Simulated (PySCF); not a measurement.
Geometries of 2 isomers of C4H10S, from PBE0-D3(BJ)/def2-SVP geometry optimisation, gas phase (PySCF). One conformer each, no zero-point energy, no frequencies.

Question: Which isomer lies lower at this level?
A.
```xyz
15
angstrom
C      0.751    0.828   -0.910
C      0.089    0.006    0.191
C     -0.351   -1.356   -0.335
C     -1.099    0.761    0.781
S      1.264   -0.216    1.601
H      0.041    1.002   -1.736
H      1.085    1.803   -0.527
H      1.627    0.307   -1.325
H     -0.804   -1.960    0.465
H     -1.094   -1.231   -1.141
H      0.501   -1.919   -0.747
H     -1.574    0.187    1.592
H     -0.791    1.738    1.184
H     -1.854    0.937   -0.001
H      2.208   -0.889    0.907
```
B.
```xyz
15
angstrom
C     -2.060    0.671    0.467
C     -0.928    0.041   -0.328
C      0.367   -0.079    0.466
C      1.497   -0.705   -0.332
S      3.038   -0.952    0.602
H     -2.290    0.082    1.370
H     -2.983    0.743   -0.127
H     -1.798    1.689    0.798
H     -0.742    0.633   -1.242
H     -1.233   -0.961   -0.677
H      0.679    0.923    0.814
H      0.199   -0.676    1.379
H      1.710   -0.124   -1.244
H      1.218   -1.718   -0.666
H      3.295    0.356    0.824
```

Answer: A. That is `CC(C)(C)S`, 3.3 kcal/mol below the other.

```
   SMILES               atoms numbered as above      E (Eh)  relative (kcal/mol)  relative (kJ/mol)  dipole (D)
CC(C)(C)S  [CH3:1][C:2]([CH3:3])([CH3:4])[SH:5]  -556.08142                  0.0                0.0        1.61
    CCCCS    [CH3:1][CH2:2][CH2:3][CH2:4][SH:5]  -556.07611                  3.3               13.9        1.71
```

Of two timed runs behind this (PBE0-D3(BJ)/def2-SVP geometry optimisation; inputs of 15 atoms), the shorter took 30 s of wall time and the longer 58 s, on one thread of Arm Neoverse V1 (where recorded). Some hosts were shared with other jobs.
